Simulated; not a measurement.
# Iodine, solid I2 (Cmce) under r²SCAN: ground state and equation of state

What does r²SCAN give for iodine in the solid I2 (Cmce) structure? We relax it, solve it on a dense k-mesh, switch on spin-orbit coupling, then scale the cell to 7 volumes from 88 to 112 % of the relaxed one and try a fit of the equation of state. The k-meshes are 5×5×2 for the relaxation; 8×8×3 for the dense run; 6×6×3 for spin-orbit coupling; 8×8×3 for the volumes. It starts from a measured cell (COD).

Computed with an electronic-structure code (DFT r2SCAN, plane waves (500 eV) with PAW, scalar-relativistic; PBE-made PAW files, unless a step says otherwise).

## Step 1: Starting point

The structure is orthorhombic, space group Cmce (No. 64). Conventional cell: a = 7.159 Å, b = 4.691 Å, c = 9.801 Å, α = 90.00°, β = 90.00°, γ = 90.00°. I (site symmetry m) has 1 I at 2.72 Å as nearest neighbours.

As a file:

```cif
data_structure
_symmetry_space_group_name_H-M 'P 1'
_symmetry_Int_Tables_number 1
_cell_length_a 4.2796
_cell_length_b 4.2796
_cell_length_c 9.8014
_cell_angle_alpha 90.000
_cell_angle_beta 90.000
_cell_angle_gamma 66.477
_cell_volume 164.59
loop_
_atom_site_label
_atom_site_type_symbol
_atom_site_fract_x
_atom_site_fract_y
_atom_site_fract_z
_atom_site_occupancy
I1 I 0.84600 0.15400 0.11742 1
I2 I 0.65400 0.34600 0.61742 1
I3 I 0.15400 0.84600 0.88258 1
I4 I 0.34600 0.65400 0.38258 1
```

## Step 2: Relaxation of the cell

input.yaml

```yaml
crystal:
  lattice:
    - [3.57945, -2.34575, 0.0]
    - [3.57945, 2.34575, 0.0]
    - [0.0, 0.0, 9.8014]
  atoms:
    - { symbol: I, position: [0.846, 0.154, 0.11742] }
    - { symbol: I, position: [0.654, 0.346, 0.61742] }
    - { symbol: I, position: [0.154, 0.846, 0.88258] }
    - { symbol: I, position: [0.346, 0.654, 0.38258] }
hamiltonian:
  xc: r2scan
  pseudopotentials:
    kind: paw
    paw:
      I: "pseudopotentials/I.paw"
basis:
  ecutwfc: 500
  fft_grid_basis: typed
kpoints:
  mp_grid: { grid: [5, 5, 2], shift: [0, 0, 0] }
magnetization:
  spin_polarized: false
scf:
  occupations: { method: fermi_dirac, width: 0.05 }
relax:
  max_steps: 60
  f_tol: 0.01
  cell: {}
```

The log of the run, cut to the lines that bear on the results:

```text
[...]
Pseudopotentials: kind: paw
Pseudopotential: I, paw, valence charge 17, recommended cutoff 500 eV (meta_gga), <dir>
Functional definition: r2SCAN
[...]
Crystal: 4 atoms, lattice volume = 164.595 Å³
Basis set: ecut = 500 eV, 4171 PW (Γ), exchange–correlation on 128×128×288 points (64 copies of the dense FFT grid, shifted against one another)
Bands: 41, of which v1, the nominal top of the filled ones, is band 34 counted from 1 (33 counted from 0)
Symmetry: 8 space group operations
Space group: Cmce (ITA 64), of the structure as read, at distance tolerance 5.5e-5 Å
k-points: 18 of 50
[...]
SCF iter   1: F=—  HF=-30112.024865 eV  |F-HF|=—  |Δ(HF+E_count)|=         —  Δρ=3.12e-3  dr2=1.61e-2  dr2_τ=7.05e-3  ethr=1.77e-3  ⟨swp⟩=9.6  Hψ=3605  notcnv=0  defer=8
[...]
relax step   1: F+E_penalty+E_count = -30112.03164873 eV  Δ(F+E_penalty+E_count) = +0.000e0 eV  max|allowed force component| = 2.981e-1 eV/Å  Δτ_max = 0.0000 Å  P = +1.084 GPa  Ω = 164.595 Å³  (7 SCF iters, dr2 threshold 1.00e-7 eV, accepted)
[...]
relax step   7: F+E_penalty+E_count = -30112.08542970 eV  Δ(F+E_penalty+E_count) = -9.710e-5 eV  max|allowed force component| = 5.417e-4 eV/Å  Δτ_max = 0.0034 Å  P = -0.003 GPa  Ω = 177.007 Å³  energy of the carried Pulay correction = -1.732e-3 eV  (5 SCF iters, dr2 threshold 7.85e-9 eV, accepted)
[...]
relax step   8: F+E_penalty+E_count = -30112.08768291 eV  Δ(F+E_penalty+E_count) = -2.253e-3 eV  max|allowed force component| = 5.171e-4 eV/Å  Δτ_max = 0.0000 Å  P = +0.002 GPa  Ω = 177.007 Å³  stress off target by 9.15e-3 GPa  SCF on the basis re-selected at this cell (its energy is not [...]
SCF converged after 6 iterations
Free energy (F): -30112.087683 eV
[...]
E sigma→0 (E₀):  -30112.087683 eV
Entropy (-TS):   -0.000001 eV (-0.000 meV/atom)
Fermi energy:    4.776757 eV
[...]
--- Forces (eV/Å), atoms counted from 1 ---
  atom   1  I     -0.00000000     0.00051714    -0.00051370
  atom   2  I      0.00000000    -0.00051714    -0.00051370
  atom   3  I      0.00000000    -0.00051714     0.00051370
  atom   4  I     -0.00000000     0.00051714     0.00051370
[...]
--- Stress (GPa, compression-positive) ---
        0.009154       0.000000      -0.000000
        0.000000       0.000574       0.000000
       -0.000000       0.000000      -0.004755
  P = ⅓ Tr σ = 0.0017 GPa (0.017 kbar)
--- Relaxed structure (7 steps of the walk, 7 accepted, 1 SCFs on fresh bases) ---
  F+E_penalty+E_count = -30112.08768291 eV   max|allowed force component| = 5.171e-4 eV/Å   (the final SCF, on the basis selected at the relaxed cell)
  cell:  # Å, volume = 177.0067 Å³
    - [3.8700614829476585, -2.312602864404088, 6.714891130678578e-36]
    - [3.8700614829476585, 2.312602864404088, -1.6420048126285207e-33]
    - [-2.2389096979380836e-33, -3.444476458366283e-33, 9.888735328648785]
  atoms:
    - { symbol: I, position: [0.8457315776024739, 0.1542684223975262, 0.12002705457553235] }
    - { symbol: I, position: [0.6542684223975264, 0.34573157760247386, 0.6200270545755323] }
    - { symbol: I, position: [0.1542684223975262, 0.8457315776024739, 0.8799729454244676] }
    - { symbol: I, position: [0.34573157760247386, 0.6542684223975264, 0.37997294542446763] }
```

Wall time 2.3 min (1 thread of an x86-64 CPU, shared host); peak memory 1.1 GiB.

The steps of the relaxation:

```
step  energy change (meV/atom)  largest force (eV/Å)  pressure (GPa)  volume (Å³/atom)
   1                      0.00                0.2981            1.08            41.149
   2                    -10.28                0.0624            0.00            43.478
   3                    -12.49                0.0129           -0.08            43.899
   4                    -13.10                0.0153            0.14            43.952
   5                    -13.27                0.0076            0.01            44.148
   6                    -13.42                0.0063           -0.02            44.282
   7                    -13.45                0.0005            0.00            44.252
   8                    -14.01                0.0005            0.00            44.252
```

Steps that repeat a cell are solved on a basis chosen anew, so their changes of energy are no gain of the relaxation.

Changes in the cell that was computed:

|  | before | after | change |
| --- | --- | --- | --- |
| a (Å) | 4.280 | 4.508 | +5.3 % |
| b (Å) | 4.280 | 4.508 | +5.3 % |
| c (Å) | 9.801 | 9.889 | +0.9 % |
| γ (°) | 66.48 | 61.72 | -7.2 % |
| volume (Å³/atom) | 41.149 | 44.252 | +7.5 % |
| shortest distance (Å) | 2.718 | 2.770 | +1.9 % |
| space group (spins left aside) | Cmce | Cmce | same |

## Step 3: Dense single point

input.yaml

```yaml
crystal:
  lattice:
    - [3.8700614829, -2.3126028644, 0.0]
    - [3.8700614829, 2.3126028644, 0.0]
    - [0.0, 0.0, 9.8887353286]
  atoms:
    - { symbol: I, position: [0.8457315776, 0.1542684224, 0.1200270546] }
    - { symbol: I, position: [0.6542684224, 0.3457315776, 0.6200270546] }
    - { symbol: I, position: [0.1542684224, 0.8457315776, 0.8799729454] }
    - { symbol: I, position: [0.3457315776, 0.6542684224, 0.3799729454] }
hamiltonian:
  xc: r2scan
  pseudopotentials:
    kind: paw
    paw:
      I: "pseudopotentials/I.paw"
basis:
  ecutwfc: 500
  fft_grid_basis: typed
kpoints:
  mp_grid: { grid: [8, 8, 3], shift: [0, 0, 0] }
magnetization:
  spin_polarized: false
scf:
  occupations: { method: fermi_dirac, width: 0.05 }
```

The log of the run, cut to the lines that bear on the results:

```text
[...]
[... 3 set-up lines as earlier in the session ...]
[...]
Crystal: 4 atoms, lattice volume = 177.007 Å³
Basis set: ecut = 500 eV, 4507 PW (Γ), exchange–correlation on 144×144×300 points (64 copies of the dense FFT grid, shifted against one another)
Bands: 39, of which v1, the nominal top of the filled ones, is band 34 counted from 1 (33 counted from 0)
[... 1 set-up line as earlier in the session ...]
Space group: Cmce (ITA 64), of the structure as read, at distance tolerance 5.6e-5 Å
k-points: 42 of 192
[...]
SCF iter   1: F=—  HF=-30112.089080 eV  |F-HF|=—  |Δ(HF+E_count)|=         —  Δρ=2.94e-3  dr2=1.64e-2  dr2_τ=6.21e-3  ethr=1.77e-3  ⟨swp⟩=9.2  Hψ=7587  notcnv=0
[...]
SCF iter   7: F=-30112.093002 eV  HF=-30112.093002 eV  |F-HF|=4.17e-9  |Δ(HF+E_count)|=   1.58e-7  Δρ=2.75e-6  dr2=1.02e-8  dr2_τ=1.78e-10  ethr=1.47e-10  ⟨swp⟩=3.7  Hψ=3913  notcnv=0
[...]
SCF converged after 7 iterations
Free energy (F): -30112.093002 eV
[...]
E sigma→0 (E₀):  -30112.093001 eV
Entropy (-TS):   -0.000001 eV (-0.000 meV/atom)
Fermi energy:    4.768072 eV
[...]
```

It took 32 s on 1 thread of an x86-64 CPU, shared host; peak memory 1 GiB.

## Step 4: Spin-orbit coupling switched on

input.yaml: that of step 3 with these lines changed.

```diff
@@ -13,3 +13,3 @@
   pseudopotentials:
-    kind: paw
+    kind: paw_fr
     paw:
@@ -20,5 +20,6 @@
 kpoints:
-  mp_grid: { grid: [8, 8, 3], shift: [0, 0, 0] }
+  mp_grid: { grid: [6, 6, 3], shift: [0, 0, 0] }
 magnetization:
-  spin_polarized: false
+  noncollinear: true
+  spin_orbit: true
 scf:
```

The log of the run, cut to the lines that bear on the results:

```text
[...]
Pseudopotentials: kind: paw_fr
Pseudopotential: I, paw_fr, valence charge 17, recommended cutoff 500 eV (meta_gga), <dir>
[... 1 set-up line as earlier in the session ...]
[...]
non-collinear run that drives no moment, with spin-orbit: no starting moment large enough to seed its density (crystal.atoms[].spin), no starting occupations that ask for one, no magnetisation constraint and no magnetic field, so the semilocal B_xc is pinned to zero
Crystal: 4 atoms, lattice volume = 177.007 Å³
Basis set: ecut = 500 eV, 4507 PW (Γ), exchange–correlation on 144×144×300 points (64 copies of the dense FFT grid, shifted against one another)
Bands: 82, of which v1, the nominal top of the filled ones, is band 68 counted from 1 (67 counted from 0)
Symmetry: 8 space group operations + 8 with time reversal
Magnetic group: BNS 64.470 (UNI 568), of the structure as read, at distance tolerance 5.6e-5 Å
[...]
spin=Noncollinear: Resta preconditioning applied to the charge; magnetization (m_x, m_y, m_z) channels mix plain (no charge-response kernel on spin).
[...]
SCF iter   7: F=-30064.125051 eV  HF=-30064.125051 eV  |F-HF|=4.67e-8  |Δ(HF+E_count)|=   1.13e-6  Δρ=6.48e-6  dr2=9.39e-8  dr2_τ=7.01e-10  dr2_m=0.00e0 (ungated)  ethr=1.47e-10  |M|=0.00e0 ∫|m|=0.00e0 μB  |m|>n=0.0e0 m-floor=0.0e0 τ_xc=0.0e0  ⟨swp⟩=2.0  Hψ=3417  notcnv=0
[...]
SCF converged after 7 iterations
Magnetization: |M| = 0.0000 μB,  M = (+0.0000, +0.0000, +0.0000) μB
Absolute magnetization: 0.0000 μB (∫|m|)
  site 0: m = (+0.0000, +0.0000, +0.0000) μB, |m| = 0.0000 μB  (R = 1.14 Å)
  site 1: m = (+0.0000, +0.0000, +0.0000) μB, |m| = 0.0000 μB  (R = 1.14 Å)
  site 2: m = (+0.0000, +0.0000, +0.0000) μB, |m| = 0.0000 μB  (R = 1.14 Å)
  site 3: m = (+0.0000, +0.0000, +0.0000) μB, |m| = 0.0000 μB  (R = 1.14 Å)
Free energy (F): -30064.125051 eV
[...]
E sigma→0 (E₀):  -30064.125050 eV
Entropy (-TS):   -0.000002 eV (-0.001 meV/atom)
Fermi energy:    4.839226 eV
[...]
```

It took 2.3 min on 1 thread of an x86-64 CPU, shared host; peak memory 1.5 GiB.

With and without spin-orbit coupling:

```
                 scalar-relativistic  with spin-orbit coupling
         k-mesh                8×8×3                     6×6×3
gap on the mesh              1.22 eV                   1.10 eV
```

The meshes differ, so small differences between the columns need not come from spin-orbit coupling.

## Step 5: The cell scaled to 88 % of its volume

input.yaml

```yaml
crystal:
  lattice:
    - [3.7086178875, -2.2161302572, 0.0]
    - [3.7086178875, 2.2161302572, 0.0]
    - [0.0, 0.0, 9.476216563]
  atoms:
    - { symbol: I, position: [0.8457315776, 0.1542684224, 0.1200270546] }
    - { symbol: I, position: [0.6542684224, 0.3457315776, 0.6200270546] }
    - { symbol: I, position: [0.1542684224, 0.8457315776, 0.8799729454] }
    - { symbol: I, position: [0.3457315776, 0.6542684224, 0.3799729454] }
hamiltonian:
  xc: r2scan
  pseudopotentials:
    kind: paw
    paw:
      I: "pseudopotentials/I.paw"
basis:
  ecutwfc: 500
  fft_grid_basis: typed
kpoints:
  mp_grid: { grid: [8, 8, 3], shift: [0, 0, 0] }
magnetization:
  spin_polarized: false
scf:
  occupations: { method: fermi_dirac, width: 0.05 }
output:
  stress: true
```

The log of the run, cut to the lines that bear on the results:

```text
[...]
[... 3 set-up lines as earlier in the session ...]
[...]
Crystal: 4 atoms, lattice volume = 155.766 Å³
Basis set: ecut = 500 eV, 3899 PW (Γ), exchange–correlation on 128×128×288 points (64 copies of the dense FFT grid, shifted against one another)
Bands: 39, of which v1, the nominal top of the filled ones, is band 34 counted from 1 (33 counted from 0)
[... 1 set-up line as earlier in the session ...]
Space group: Cmce (ITA 64), of the structure as read, at distance tolerance 5.4e-5 Å
k-points: 42 of 192
[...]
SCF iter   1: F=—  HF=-30111.838004 eV  |F-HF|=—  |Δ(HF+E_count)|=         —  Δρ=3.01e-3  dr2=1.32e-2  dr2_τ=7.93e-3  ethr=1.77e-3  ⟨swp⟩=8.8  Hψ=7676  notcnv=0
[...]
SCF iter   7: F=-30111.846862 eV  HF=-30111.846862 eV  |F-HF|=1.22e-8  |Δ(HF+E_count)|=   4.57e-8  Δρ=3.84e-6  dr2=1.63e-8  dr2_τ=3.44e-10  ethr=1.47e-10  ⟨swp⟩=5.5  Hψ=5782  notcnv=0
[...]
SCF converged after 7 iterations
Free energy (F): -30111.846862 eV
[...]
E sigma→0 (E₀):  -30111.846862 eV
Entropy (-TS):   -0.000000 eV (-0.000 meV/atom)
Fermi energy:    6.615459 eV
[...]
--- Stress (GPa, compression-positive) ---
        0.745519       0.000000       0.000000
        0.000000       4.174183       0.000000
        0.000000       0.000000       7.792557
  P = ⅓ Tr σ = 4.2374 GPa (42.374 kbar)
```

Wall time 31 s (1 thread of an x86-64 CPU, shared host); peak memory 1 GiB.

[end of part 1 of 2]
